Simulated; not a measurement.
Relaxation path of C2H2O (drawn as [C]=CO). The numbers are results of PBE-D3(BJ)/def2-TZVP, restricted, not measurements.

SMILES: [C]=CO
```xyz
5

C     -0.4353     0.0402    -0.0127
O      0.8440    -0.4164     0.2772
C     -1.4887    -0.5813     0.4929
H     -0.5743     0.9030    -0.6509
H      1.6543     0.0544    -0.1064
```
Charge 0, spin multiplicity 1.

Energy above the end point at the optimiser's evaluations (trial steps that it rejected included):

| evaluation | kcal/mol |
|---|---|
| 1 | 60.04 |
| 2 | 56.57 |
| 3 | 54.55 |
| 4 | 53.15 |
| 5 | 53.27 |
| 7 | 51.06 |
| 8 | 49.60 |
| 9 | 55.56 |
| 10 | 47.27 |
| 11 | 45.32 |
| 12 | 41.66 |
| 13 | 33.03 |
| 14 | 23.21 |
| 15 | 17.03 |
| 16 | 6.89 |
| 18 | 0.36 |
| 19 | 0.19 |
| 20 | 0.00 |
| 21 | 0.00 |
| 22 | 0.00 |

Distances along the way (Å):

```json
[
 {"evaluation": "1", "C1–H4": "1.08", "C3–H4": "2.09"},
 {"evaluation": "5", "C1–H4": "1.15", "C3–H4": "1.78"},
 {"evaluation": "9", "C1–H4": "1.24", "C3–H4": "1.10"},
 {"evaluation": "13", "C1–H4": "1.75", "C3–H4": "1.12"},
 {"evaluation": "17", "C1–H4": "2.28", "C3–H4": "1.09"},
 {"evaluation": "22", "C1–H4": "2.28", "C3–H4": "1.07"}
]
```

Outcome: it rearranges (lost C1–H4; formed C3–H4), SMILES C#CO; minimum (Cs). Another start of this set ends 39.3 kcal/mol lower at this level (C=C=O; C2v).
